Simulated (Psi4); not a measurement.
# Two attempts at [C3H5]− (SMILES C=C[CH2-])

Aim: the energy of [C3H5]− at CEPA(1)/6-31+G** (DKH3, Cartesian functions).

The results are computed with Psi4 1.11.

## (1) The molecule

[C3H5]− has 8 atoms, charge -1, and is taken as a singlet. As SMILES, `C=C[CH2-]`. The shape is that of a GFN2-xTB optimisation. This is one conformer, not always the lowest.

Bond lengths: C1–C2 1.373 Å, C2–C3 1.374 Å, C1–H4 1.084 Å, C1–H5 1.085 Å, C2–H6 1.100 Å, C3–H7 1.084 Å, C3–H8 1.085 Å. Angles: C1–C2–C3 129.8°, C1–C2–H6 115.1°, C3–C2–H6 115.1°, C2–C1–H4 122.0°, C2–C1–H5 121.9°, C2–C3–H7 122.0°, C2–C3–H8 121.9°, H4–C1–H5 116.1°, H7–C3–H8 116.1°.

## (2) The input as first written

The input, c3h5.xyz:

```xyz
8
C3H5
C     -0.442920     0.972840    -0.656060
C      0.234840     0.220100     0.271580
C      0.265400    -1.142430     0.444810
H     -1.078560     0.521640    -1.409180
H     -0.368470     2.055030    -0.681190
H      0.847520     0.794620     0.981140
H     -0.302810    -1.815020    -0.187050
H      0.845000    -1.606780     1.235950
```

The input, job.py:

```python
import psi4

psi4.set_memory(1600000000)
psi4.set_num_threads(1)
psi4.set_output_file('c3h5.out', False)

with open('c3h5.xyz') as f:
    atoms = ''.join(f.readlines()[2:])
geom = psi4.geometry('-1 1\n' + atoms + '')

options = {'basis': '6-31+G**', 'scf_type': 'pk', 'd_convergence': 1e-16, 'maxiter': 60, 'relativistic': 'dkh', 'dkh_order': 3}
psi4.set_options(options)

energy_value = psi4.energy("cepa(1)", molecule=geom)
print(f'total energy {energy_value:.8f} hartree = {energy_value * 27.211386:.5f} eV')
```

Launch:

```sh
python job.py
```

c3h5.out:

```text
Psi4 1.11 release

Relativistic analytic gradients are not implemented yet, re-routing to finite differences.

   => Loading Basis Set <=

    Name: 6-31+G**
    Role: ORBITAL
    Keyword: BASIS

         ---------------------------------------------------------
                                   SCF
                              RHF Reference
                        1 Threads,   1525 MiB Core
         ---------------------------------------------------------

  ==> Geometry <==

    Molecular point group: c1
    Full point group: C1

    Geometry (in Angstrom), charge = -1, multiplicity = 1:

[... 96 lines left out ...]
   @RHF iter   1:  -116.25000729841346   -6.62028e-01   7.18493e-03 DIIS/ADIIS
[... 2 lines left out ...]
   @RHF iter   4:  -116.47637214964496   -1.22319e-03   1.27073e-04 DIIS/ADIIS
[... 2 lines left out ...]
   @RHF iter   7:  -116.47645879325449   -8.48185e-07   1.89966e-06 DIIS
[... 3 lines left out ...]
   @RHF iter  51:  -116.47645884074640    3.41061e-13   4.32522e-14 DIIS
[... 2 lines left out ...]
   @RHF iter  54:  -116.47645884074660    2.84217e-14   5.17116e-14 DIIS
[... 2 lines left out ...]
   @RHF iter  57:  -116.47645884074670   -1.42109e-13   5.22746e-14 DIIS
[... 2 lines left out ...]
   @RHF iter  60:  -116.47645884074652    1.70530e-13   5.15521e-14 DIIS
[... 1 line left out ...]
PsiException: Could not converge SCF iterations in 60 iterations.

  Failed to converge.
```

The script printed:

```text
Traceback (most recent call last):
  File "job.py", line 14, in <module>
    energy_value = psi4.energy("cepa(1)", molecule=geom)
psi4.driver.p4util.exceptions.SCFConvergenceError: Could not converge SCF iterations in 60 iterations.
```

It took 3.6 s on 1 thread of AMD EPYC 7B13 (Zen 3), shared host; peak memory 0.27 GiB.

## (3) Diagnosis

No converged result was reached.

The log says `psi4.driver.p4util.exceptions.SCFConvergenceError: Could not converge SCF iterations in 60 iterations.`. What is wrong: the convergence threshold is tighter than the arithmetic can reach. To mend it: density convergence threshold at its default in place of 1e-16.

## (4) The mended input

c3h5.xyz is that of step 2.

The input, calc.py:

```python
import psi4

psi4.set_memory('1600 MB')
psi4.set_num_threads(1)
psi4.core.set_output_file('psi4.out', False)

with open('c3h5.xyz') as f:
    atoms = ''.join(f.readlines()[2:])
geom = psi4.geometry('-1 1\n' + atoms + '')

psi4.set_options(dict(basis='6-31+G**', scf_type='pk', relativistic='dkh', dkh_order=3))

e_tot = psi4.energy("cepa(1)", molecule=geom)
print(f'total energy {e_tot:.8f} hartree = {e_tot * 27.211386:.5f} eV')
for k, v in sorted(psi4.core.scalar_variables().items()):
    print(f'{k:45s} {v:18.10f}')
```

Launch:

```sh
python calc.py
```

psi4.out:

```text
[...]
  Running in c1 symmetry.
[...]
  Nuclear repulsion =   64.952743080354139
[...]
  Multiplicity = 1
[...]
  Nalpha       = 12
  Nbeta        = 12
[...]
    Number of basis functions: 82
[...]
   @RHF iter   1:  -116.25000729841346   -6.62028e-01   7.18493e-03 ADIIS/DIIS
[...]
   @RHF iter  12:  -116.47645884074626   -2.51532e-12   3.64849e-09 DIIS
[...]
    Orbital Energies [Eh]
    ---------------------
    Doubly Occupied:
       1A    -11.042342     2A    -10.984017     3A    -10.983964
       4A     -0.839951     5A     -0.683626     6A     -0.529661
       7A     -0.419074     8A     -0.370411     9A     -0.308995
      10A     -0.277086    11A     -0.203117    12A     -0.013817
[...]
  @RHF Final Energy:  -116.47645884074626
   => Energetics <=
    Nuclear Repulsion Energy =             64.9527430803541392
    One-Electron Energy =                -289.5462812915671975
    Two-Electron Energy =                 108.1170793704667972
    Total Energy =                       -116.4764588407462611
[...]
 Multipole Moments:
 ------------------------------------------------------------------------------------
     Multipole            Electronic (a.u.)      Nuclear  (a.u.)        Total (a.u.)
 ------------------------------------------------------------------------------------
 L = 1.  Multiply by 2.5417464519 to convert [e a0] to [Debye]
 Dipole X            :          0.3293865           -0.1257003            0.2036862
 Dipole Y            :          0.3098533           -0.1107663            0.1990870
 Dipole Z            :          0.3803174           -0.1323011            0.2480163
 Magnitude           :                                                    0.3776715
[...]
      * SCS-MP2 total energy:                 -116.924801592728
[...]
      * MP2 total energy:                     -116.926569954587
[...]
```

The script printed:

```text
total energy -116.96084429 hartree = -3182.66668 eV
CEPA(1) CORRELATION ENERGY                         -0.4843854508
CEPA(1) DOUBLES ENERGY                             -0.4843854508
CEPA(1) OPPOSITE-SPIN CORRELATION ENERGY           -0.3880926513
CEPA(1) SAME-SPIN CORRELATION ENERGY               -0.0962927994
CEPA(1) SINGLES ENERGY                              0.0000000000
CEPA(1) TOTAL ENERGY                             -116.9608442915
CURRENT CORRELATION ENERGY                         -0.4843854508
CURRENT ENERGY                                   -116.9608442915
CURRENT REFERENCE ENERGY                         -116.4764588407
DD SOLVATION ENERGY                                 0.0000000000
HF KINETIC ENERGY                                 116.3941876148
HF POTENTIAL ENERGY                              -232.8706464556
HF TOTAL ENERGY                                  -116.4764588407
HF VIRIAL RATIO                                     2.0007068328
MP2 CORRELATION ENERGY                             -0.4501111138
MP2 DOUBLES ENERGY                                 -0.4501111138
MP2 OPPOSITE-SPIN CORRELATION ENERGY               -0.3441989008
MP2 SAME-SPIN CORRELATION ENERGY                   -0.1059122130
MP2 SINGLES ENERGY                                  0.0000000000
MP2 TOTAL ENERGY                                 -116.9265699546
NUCLEAR REPULSION ENERGY                           64.9527430804
ONE-ELECTRON ENERGY                              -289.5462812916
PCM POLARIZATION ENERGY                             0.0000000000
PE ENERGY                                           0.0000000000
SCF ITERATION ENERGY                             -116.4764588407
SCF ITERATIONS                                     12.0000000000
SCF TOTAL ENERGY                                 -116.4764588407
TWO-ELECTRON ENERGY                               108.1170793705
```

Run time: 15 s. Hardware: 1 thread of AMD EPYC 7B13 (Zen 3), shared host; peak memory 0.53 GiB.

## (5) Summary of results

At CEPA(1)/6-31+G** (DKH3, Cartesian functions):

| quantity | value |
| --- | --- |
| total energy | -116.96084 Eh |
| HOMO energy (Hartree–Fock orbitals) | -0.38 eV |
| LUMO energy (Hartree–Fock orbitals) | 6.22 eV |
| HOMO–LUMO gap (to an unbound level, set by the basis) | 6.60 eV |
| correlation energy | -484.4 mEh |
